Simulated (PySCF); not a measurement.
# S2 (SMILES S=S): UB2PLYP/cc-pVTZ

What is the vertical ionisation energy of S2 at UB2PLYP/cc-pVTZ? The job is set up through a Python script.

The results are computed with PySCF 2.14.0.

10 further runs of the same task are left out: 1 that didn't finish, 9 set aside as unsound or not needed. Runs told in other sessions of the task aren't counted.

### Step 1. The molecule

The species is S2 (2 atoms), meant as a triplet with charge 0. SMILES: `S=S`. Geometry: the measured bond length.

Bond lengths: S1–S2 1.889 Å.

### Step 2. A single-point energy at UB2PLYP/cc-pVTZ

input.py

```python
from pyscf import gto, dft, mp

system = gto.M(
    atom='''
S      0.000000     0.000000     0.000000
S      0.000000     0.000000     3.570071
''',
    spin=2,
    basis='cc-pvtz',
    charge=0,
    unit='bohr',
    verbose=3,
    max_memory=1860,
)

mf = dft.UKS(system, xc='0.53*HF + 0.47*B88, 0.73*LYP')
mf.conv_tol = 1e-10
mf.grids.level = 5
mf.kernel()
if not mf.converged:
    mf = mf.newton().run(mf.mo_coeff, mf.mo_occ)

pt = mp.MP2(mf, frozen=10).run()
etot = mf.e_tot + 0.27 * pt.e_corr
print('PT2 part  %.8f' % (0.27 * pt.e_corr))
print('E = %.10f Eh' % etot)
```

Command:

```sh
$ OMP_NUM_THREADS=1 python input.py
```

Standard output:

```text
WARN: HOMO -0.201270995853928 >= LUMO -0.201270995853929

converged SCF energy = -796.047107382584  <S^2> = 2.0211974  2S+1 = 3.0140985
E(UMP2) = -796.441585212693  E_corr = -0.394477830109379
E(SCS-UMP2) = -796.42694653133  E_corr = -0.379839148745747
PT2 part  -0.10650901
E = -796.1536163967 Eh
```

It took 7.8 s on 1 thread of Arm Neoverse V1, shared host; peak memory 0.32 GiB.

### Step 3. The doublet cation

job.py

```python
from pyscf import gto, dft, mp

mol = gto.M(
    atom='''
S      0.000000     0.000000     0.000000
S      0.000000     0.000000     3.570071
''',
    spin=1,
    max_memory=1860,
    verbose=4,
    basis='cc-pvtz',
    unit='bohr',
    charge=1,
)

calc0 = dft.UKS(mol, xc='0.53*HF + 0.47*B88, 0.73*LYP')
calc0.grids.level = 5
calc0.conv_tol = 1e-10
calc0.kernel()
if not calc0.converged:
    calc0 = calc0.newton().run(calc0.mo_coeff, calc0.mo_occ)

pt = mp.MP2(calc0, frozen=10).run()
e_final = calc0.e_tot + 0.27 * pt.e_corr
print('PT2 part  %.8f' % (0.27 * pt.e_corr))
print(f'total energy: {e_final:.8f} hartree')
```

Command:

```sh
$ OMP_NUM_THREADS=1 python job.py
```

Standard output:

```text
PySCF version 2.14.0

[INPUT] num. atoms = 2
[INPUT] num. electrons = 31
[INPUT] charge = 1
[INPUT] spin (= nelec alpha-beta = 2S) = 1
[INPUT] symmetry False subgroup None
[INPUT] Mole.unit = bohr
[INPUT] Symbol           X                Y                Z      unit          X                Y                Z       unit  Magmom
[INPUT]  1 S      0.000000000000   0.000000000000   0.000000000000 AA    0.000000000000   0.000000000000   0.000000000000 Bohr   0.0
[INPUT]  2 S      0.000000000000   0.000000000000   1.889200214566 AA    0.000000000000   0.000000000000   3.570071000000 Bohr   0.0

nuclear repulsion = 71.7072573626687
number of shells = 18
number of NR pGTOs = 118
number of NR cGTOs = 68
basis = cc-pvtz
ecp = {}

[... 34 lines left out ...]
[... the frontier-level lines of each cycle are left out ...]
[... 3 lines left out ...]
[... 38 lines left out ...]
converged SCF energy = -795.695073390916  <S^2> = 0.76141369  2S+1 = 2.0113813
[... 1 line left out ...]
******** <class 'pyscf.mp.ump2.UMP2'> ********
nocc = (np.int64(6), np.int64(5)), nmo = (58, 58)
frozen orbitals 10
E(UMP2) = -796.113498964385  E_corr = -0.418425573468776
E(SCS-UMP2) = -796.104516954709  E_corr = -0.409443563792553
E_corr(same-spin) = -0.106923605042282
E_corr(oppo-spin) = -0.311501968426494
PT2 part  -0.11297490
total energy: -795.80804830 hartree
```

It took 11 s on 1 thread of Arm Neoverse V1, shared host; peak memory 0.32 GiB.

### Step 4. Outcome

At UB2PLYP/cc-pVTZ, 10 core orbitals frozen:

| quantity | value |
| --- | --- |
| triplet S2: total energy | -796.15362 Eh |
| triplet S2: dipole moment (SCF part) | 0.00 D |
| triplet S2: HOMO energy (SCF part's orbitals) (highest over α and β) | -8.20 eV |
| triplet S2: LUMO energy (SCF part's orbitals) (lowest over α and β) | -2.14 eV |
| triplet S2: ⟨S²⟩ | 2.021 |
| doublet cation: total energy | -795.80805 Eh |
| doublet cation: HOMO energy (SCF part's orbitals) (highest over α and β) | -15.84 eV |
| doublet cation: LUMO energy (SCF part's orbitals) (lowest over α and β) | -10.96 eV |
| doublet cation: ⟨S²⟩ | 0.761 |
| vertical ionisation energy (to the doublet cation) | 9.403 eV |

Removing an electron at fixed nuclei costs 9.40 eV (217 kcal/mol).
